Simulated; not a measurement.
System: LiOH, charge 0, multiplicity 1. SMILES: [Li][OH]
Geometry from a B3LYP-D3(BJ)/def2-TZVP optimisation:
```
O
H 1 0.9514
Li 1 1.5725 2 180.00
```

Wanted: enthalpy of formation at 298 K, in kcal/mol. Set-up: UHF or UKS for open shells; frozen cores in correlated levels; dispersion terms only where a functional's name holds one; spin-orbit terms left out; non-relativistic. CBS(X,Y): correlation extrapolated as X^-3; Hartree-Fock from the larger set. First-principles rows: single points at B3LYP-D3(BJ) geometries, with unscaled harmonic terms from B3LYP/6-31G* at its own minima, enthalpies of formation by atomisation with measured atoms.

| species | coefficient | E at B3LYP/STO-3G, Eh | E at B3LYP/def2-TZVPD, Eh | H(298 K) - E, kcal/mol |
|---|---|---|---|---|
| [Li][OH] (LiOH) | +1 | -82.20641 | -83.42488 | 10.46 |
| H atom | -1 | -0.46753 | -0.50215 | - |
| Li atom | -1 | -7.37177 | -7.49280 | - |
| O atom | -1 | -74.03486 | -75.09698 | - |

The atoms take no thermal term, since their enthalpies of formation at 0 K are used: the result is the sum of coefficient times E, plus the molecule's thermal term, plus number times (enthalpy of formation minus H(298) - H(0)) over the atoms. Measured values of the atoms (G2/97 table in ASE), kcal/mol:

```csv
atom,number,enthalpy of formation of the gas at 0 K,H(298) - H(0) of the element's standard state
H,1,51.63,1.01
Li,1,37.69,1.10
O,1,58.99,1.04
```

Coupled cluster is a level with limits of its own, used here on species with T1 under 0.025 (0.045 for open shells) and stable references: CCSD(T)/CBS(def2-TZVPPD,def2-QZVPPD). Value to compare with, CCSD(T)/CBS(def2-TZVPPD,def2-QZVPPD): -56.0 kcal/mol. 1 Eh = 627.5095 kcal/mol.

**Question.** Compute it at each level from the table, and compare with CCSD(T)/CBS(def2-TZVPPD,def2-QZVPPD).

**Answer.** 
- B3LYP/STO-3G: the sum of coefficient times E is -0.33225 Eh, or -208.49 kcal/mol; the thermal terms add 10.46; the atoms' measured terms add 145.16. Result: -52.9 kcal/mol. Its difference against CCSD(T)/CBS(def2-TZVPPD,def2-QZVPPD) is 3.1 kcal/mol.
- B3LYP/def2-TZVPD: the sum of coefficient times E is -0.33295 Eh, or -208.93 kcal/mol; the thermal terms add 10.46; the atoms' measured terms add 145.16. Result: -53.3 kcal/mol. Its difference against CCSD(T)/CBS(def2-TZVPPD,def2-QZVPPD) is 2.7 kcal/mol.
